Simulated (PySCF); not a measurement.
# H2S2 (SMILES SS): RPA/STO-3G

What is the vertical ionisation energy of H2S2 at RPA/STO-3G? The job is set up through a Python script.

The results are computed with PySCF 2.14.0.

**1. The structure to begin with**

H2S2: 4 atoms, total charge 0, spin state singlet. As SMILES, `SS`. The shape is that of a PBE0-D4/def2-TZVP optimisation.

Bond lengths: S1–S2 2.046 Å, S1–H3 1.347 Å, S2–H4 1.347 Å. Angles: S1–S2–H4 98.6°, S2–S1–H3 98.6°.

**2. A single-point energy at RPA/STO-3G**

File input.py:

```python
# SS
from pyscf import gto, scf
from pyscf.gw.rpa import RPA

mol = gto.Mole()
mol.atom = '''
S        0.784480      -0.789210       0.166690
S        0.060220       1.121560       0.067360
H       -0.225420      -1.352590       0.856880
H       -0.619290       1.020250      -1.090950
'''
mol.max_memory = 1860
mol.verbose = 3
mol.basis = 'sto-3g'
mol.build()

calc0 = scf.RHF(mol)
calc0.conv_tol = 1e-10
calc0.kernel()
if not calc0.converged:
    calc0 = calc0.newton().run(calc0.mo_coeff, calc0.mo_occ)

rpa = RPA(calc0, frozen=10)
rpa.kernel()
e_exx = calc0.e_tot
energy = e_exx + rpa.e_corr
print('E(%s) = %.9f' % ('RPA', energy))
```

On the command line:

```
$ OMP_NUM_THREADS=1 python input.py
```

Standard output:

```text
converged SCF energy = -787.490467232047
E(RPA) = -787.159195423912  E_corr = -0.0712624544273083  E_hf = -787.087932969484
E(RPA) = -787.561729686
```

It took 0.91 s on 1 thread of Arm Neoverse V1, shared host; peak memory 0.12 GiB.

**3. The doublet cation at the same level**

File run.py:

```python
from pyscf import gto
from pyscf.gw.urpa import URPA

mol = gto.M(
    atom='''
S      1.482452    -1.491391     0.314998
S      0.113799     2.119441     0.127292
H     -0.425982    -2.556025     1.619269
H     -1.170288     1.927993    -2.061597
''',
    verbose=3,
    unit='bohr',
    spin=1,
    max_memory=1860,
    basis='sto-3g',
    charge=1,
)

myscf = mol.UHF()
myscf.conv_tol = 1e-10
myscf.kernel()
if not myscf.converged:
    myscf = myscf.newton().run(myscf.mo_coeff, myscf.mo_occ)

rpa = URPA(myscf, frozen=10)
rpa.kernel()
e_exx = myscf.e_tot
etot = e_exx + rpa.e_corr
print(f'total energy: {etot:.8f} hartree')
```

On the command line:

```
$ OMP_NUM_THREADS=1 python run.py
```

Standard output:

```text
converged SCF energy = -787.236237373555  <S^2> = 0.81382197  2S+1 = 2.0628349
E(URPA) = -786.924953921167  E_corr = -0.0854130196447338  E_hf = -786.839540901523
total energy: -787.32165039 hartree
```

Wall time 0.95 s (1 thread of Arm Neoverse V1, shared host); peak memory 0.12 GiB.

**4. Summary of results**

At RPA/STO-3G, 10 core orbitals frozen:

| quantity | value |
| --- | --- |
| singlet H2S2: total energy | -787.56173 Eh |
| singlet H2S2: dipole moment (Hartree–Fock density) | 1.13 D |
| singlet H2S2: HOMO energy (Hartree–Fock orbitals) | -7.41 eV |
| singlet H2S2: LUMO energy (Hartree–Fock orbitals) | 9.33 eV |
| singlet H2S2: HOMO–LUMO gap (Hartree–Fock orbitals) | 16.74 eV |
| singlet H2S2: RPA correlation energy (valence) | -71.3 mEh |
| doublet cation: total energy | -787.32165 Eh |
| doublet cation: HOMO energy (Hartree–Fock orbitals) (highest over α and β) | -14.53 eV |
| doublet cation: LUMO energy (Hartree–Fock orbitals) (lowest over α and β) | -6.28 eV |
| doublet cation: RPA correlation energy (valence) | -85.4 mEh |
| doublet cation: ⟨S²⟩ | 0.814 |
| vertical ionisation energy (to the doublet cation) | 6.533 eV |

What this shows: The vertical ionisation energy comes to 6.53 eV (630 kJ/mol). Mulliken charges (doublet cation) of the mean-field density run from +0.10 on H3 to +0.40 on S1; they depend strongly on the basis.
